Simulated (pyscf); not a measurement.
O=Ge: (SMILES [O]=[Ge]) [singlet] + H₂O (SMILES O) → O=GeH–OH (SMILES [O]=[GeH][OH]), an insertion (singlet surface; H–O broken, Ge–O, Ge–H formed). PySCF, gas phase, ωB97X-D3(BJ)/def2-SVP geometries. MP2 and CC: frozen core, UHF for open shells. ΔMP2 is the change of the MP2 total energy from the triple- to the quadruple-zeta basis. Energies in kcal/mol from the separated reactants.

Small-basis levels: PySCF, no dispersion term, spherical d functions. AM1 to PM7: differences of heats of formation from MOPAC. GFN2-xTB: tblite. Cost: rough CPU time at the saddle relative to B3LYP/6-31G*+LANL2DZ, from one job on a shared machine.

| level | barrier | reaction energy | cost |
|---|---|---|---|
| HF/STO-3G | 85.9 | -6.1 | 0.2 |
| SVWN5/6-31G*+LANL2DZ | 33.0 | -7.4 | 1 |
| BP86/6-31G*+LANL2DZ | 43.5 | 0.0 | 1 |
| B3LYP/6-311+G**+LANL2DZ | 55.6 | +9.6 | 1 |
| PBE/def2-SVP | 40.3 | 0.0 | 2 |
| GFN2-xTB | 43.9 | +10.5 | – |
| AM1 | 43.6 | +3.3 | – |
| CCSD(T)/def2-TZVPP + ΔMP2(QZVPP) | 55.2 | +4.9 | – |

Against the last row the barrier runs from -22.1 (SVWN5/6-31G*+LANL2DZ) to +30.7 kcal/mol (HF/STO-3G). CCSD(T)/def2-TZVPP + ΔMP2(QZVPP) has limits of its own. On the reactant side the descent ends in a bound adduct, 9.8 kcal/mol under the separated species and 61.3 kcal/mol under the saddle at ωB97X-D3(BJ)/def2-TZVP. At ωB97X-D3(BJ) the barrier from the zero used here is 51.5 kcal/mol. The same reactants have a lower exit, to HO–Ge:–OH [singlet] (barrier -1.6 kcal/mol at ωB97M-D3(BJ), against +54.1 kcal/mol here). O=GeH–OH lies 42.7 kcal/mol over its isomer HO–Ge:–OH [singlet] (electronic energy, ωB97M-D3(BJ)). This is the saddle that the search found; another between the same sides may lie lower. The CCSD(T) − MP2 part came from the unnamed code, without density fitting, on the same reference. The frozen core leaves the outer d or s,p core shells of the metals and heavy elements correlated in the MP2 and CC values, and def2-TZVPP describes them poorly, which can shift differences by a few kcal/mol. In the def2 sets elements up to Kr have no core potential.
